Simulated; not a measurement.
The same path of BClFH + H (5 atoms, charge 0, multiplicity 2) was run twice with different band settings. Lost on the way: B1–Cl2. Made: Cl2–H5.

These are results of UKS PBE0-D4/def2-SVP, not measurements.

Relaxed end points:

```xyz
5
Properties=species:S:1:pos:R:3
B 0.002 0.000 -0.208
Cl -0.009 0.000 1.537
H 1.037 0.000 -0.820
F -1.143 0.000 -0.847
H 0.000 0.000 4.973
```

```xyz
5
Properties=species:S:1:pos:R:3
B -0.080 0.400 -0.164
Cl 0.782 0.086 2.519
H 0.870 -0.214 -0.611
F -1.225 -0.194 0.074
H -0.459 -0.078 2.817
```

Common settings: spring 5.0 eV/Å²; optimiser quadratic models (default); start path through a guess of the saddle point; force threshold 0.05 eV/Å; iteration limit 60; end points relaxed.

| run | movable images | climbing image |
| --- | --- | --- |
| 1 | 5 | yes |
| 2 | 1 | no |

Question: What does each run give, and how far can it be trusted?

Answer: Run 1: converged after 21 iterations, highest image 1.141 eV above the first end. A vibrational analysis at the climbing image gives one clearly imaginary mode, 416i cm⁻¹: a first-order saddle point.
Run 2: converged after 17 iterations, highest image 0.943 eV above the first end. The highest image is an end point: on this band no image between the ends rises above it. So few images can step over the top or miss a turn of the path.

Wall times: PBE0-D4/def2-SVP vibrational analysis, 20 s; PBE0-D4/def2-SVP relaxation (2 runs, 5 atoms), 9.5 to 58 s each; PBE0-D4/def2-SVP path search (2 runs, 5 atoms), 20 s to 1.8 min each. They ran on one thread of Intel Xeon 6975P-C (Granite Rapids). The times give a sense of scale, and aren't a controlled comparison. The hosts were shared, and the program was a development build.
